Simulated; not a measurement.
Two isomers of C5H8: A = `C=C/C=C/C`, B = `C=C1CCC1`.

Program: an electronic-structure code. Geometries: PBE0-D4/def2-TZVP. ΔE: electronic, gas phase. CCSD(T)/CBS adds triple-zeta CCSD(T) − MP2 to the extrapolated MP2 energy (def2 sets, frozen cores). Functionals use def2-TZVPP. B3LYP here is the variant with VWN-RPA as its local correlation; programs differ in this. Each species was taken in one conformer, which may not be the lowest.

Question: Which isomer does CCSD(T)/CBS put lower? Give the gap. (Estimate.)

Answer: the program gave: A, by 41.8 kJ/mol.

Question: Give E(B) − E(A) in kJ/mol with CCSD(T)/def2-TZVPP, B2PLYP, B3LYP-D4, CCSD/def2-TZVPP, MP2/def2-TZVPP, BLYP-D4, ωB97M-V. (Estimate.)

Answer: the program gave: CCSD(T)/def2-TZVPP 40.0, B2PLYP 50.3, B3LYP-D4 53.4, CCSD/def2-TZVPP 38.0, MP2/def2-TZVPP 34.3, BLYP-D4 62.1, ωB97M-V 32.4. None reverses the order clearly.

Question: Does the order hold for the free energy at 298.15 K (harmonic terms from PBE0-D4)? (Best estimate.)

Answer: Computed: Yes: G(B) − G(A) = +48.8 kJ/mol, for one conformer each.

Largest T1 diagnostic: 0.011.

At CCSD(T), def2-SVP lies −3.5 kJ/mol from the extrapolated value and def2-TZVPP −1.8 kJ/mol. Leaving LDA and LC-ωPBE aside and taking each functional with its dispersion term where it has one, the values, not all of them listed here, spread over 37.5 kJ/mol, from ωB97X-V to BLYP-D4. LDA lies −17.5 kJ/mol from PBE without D4.

Wall times of runs on species here (13 atoms): BLYP-D4/def2-TZVPP single point (2 runs), 1.5 to 2 s each; B3LYP-D4/def2-TZVPP single point (2 runs), 3.2 to 4 s each; wB97M-V/def2-TZVPP single point (2 runs), 7.5 to 10 s each; PBE0-D4/def2-TZVP vibrational analysis (2 runs), 2.5 min each. They ran on 4 threads of Arm Neoverse V1 or Intel Xeon Platinum 8375C (where recorded). Some hosts were shared with other jobs. The program was a development build.
